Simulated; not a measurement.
Two isomers of C3H6FN: A = `C/C(F)=C/N`, B = `C=CNCF`.

Computed with an electronic-structure code on PBE0-D4/def2-TZVP structures; ΔE is electronic, products minus reactants. CCSD(T)/CBS is the MP2 limit (def2-TZVPP, def2-QZVPP) plus CCSD(T) − MP2 in def2-TZVPP, frozen cores. Functionals use def2-TZVPP. B3LYP here is the variant with VWN-RPA as its local correlation; programs differ in this. One conformer a species, not always the lowest.

Problem. Which is lower in electronic energy at CCSD(T)/CBS, and by how much? (An estimate is asked.)

Solution. Computed: A, by 4.3 kcal/mol.

Problem. Give E(B) − E(A) in kcal/mol with PBE0-D4, B3LYP, r2SCAN-D4, PBE-D4, MP2/def2-TZVPP, ωB97M-V, CCSD/def2-TZVPP. (Estimate.)

Solution. Computed: PBE0-D4 5.1, B3LYP 4.4, r2SCAN-D4 5.2, PBE-D4 5.2, MP2/def2-TZVPP 4.0, ωB97M-V 4.4, CCSD/def2-TZVPP 3.9. None reverses the order clearly.

Largest T1 diagnostic: 0.012.

In def2-TZVPP, CCSD(T) changes the Hartree–Fock value by +1.1 kcal/mol (the triples alone add +0.0 kcal/mol) and MP2 changes it by +1.2 kcal/mol.

Wall-clock times of runs on species here (11 atoms): PBE0-D4/def2-TZVPP single point (2 runs), 1.9 to 2.2 s each; CCSD(T)/def2-TZVPP single point (2 runs), 80 s to 1.9 min each. They ran on 4 threads of Arm Neoverse V2 or Intel Xeon Platinum 8259CL. The hosts were shared, and the program was a development build.
